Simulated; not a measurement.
Mulliken charges of C₃H₆S (`CCC=S`) from B3LYP/def2-TZVPP (PBE0-D4/def2-TZVP geometry).

```tsv
atom	x (Å)	y (Å)	z (Å)	charge (e)
C1	-0.549	1.039	0.050	-0.246
C2	-0.207	-0.406	0.406	-0.025
C3	0.944	-0.905	-0.392	-0.048
S4	0.935	-2.157	-1.401	-0.189
H5	-0.868	1.116	-0.991	0.093
H6	-1.359	1.406	0.683	0.089
H7	0.311	1.699	0.189	0.078
H8	-1.066	-1.063	0.260	0.064
H9	0.077	-0.453	1.466	0.072
H10	1.865	-0.327	-0.266	0.114
```

**Question.** By hand: the dipole of these point charges (1 e Å = 4.8032 D).

**Answer.** Σ q r = (-0.109, 0.429, 0.336) e Å, of length 0.556 e Å = 2.67 D.

**Question.** How does the dipole of the full density compare? (Estimate.)

**Answer.** The program gave: (-0.100, 0.403, 0.328) e Å, 2.54 D; the point charges give 1.05 times that, at 1° from its direction.

Point charges leave out the atoms' own dipoles, such as those of lone pairs, and Mulliken's split depends on the basis, so the close match here is no proof of good charges.

B3LYP here is the variant with VWN-RPA as its local correlation; programs differ in this.

Wall times of runs on this molecule (10 atoms): PBE0-D4/def2-TZVPP single point, 3.1 s; PBE0-D4/def2-TZVP relaxation, 31 s; PBE0-D4/def2-TZVP vibrational analysis, 2.3 min. They ran on 2 threads of AMD EPYC 7B13. The hosts were shared with other jobs. The program was a development build.
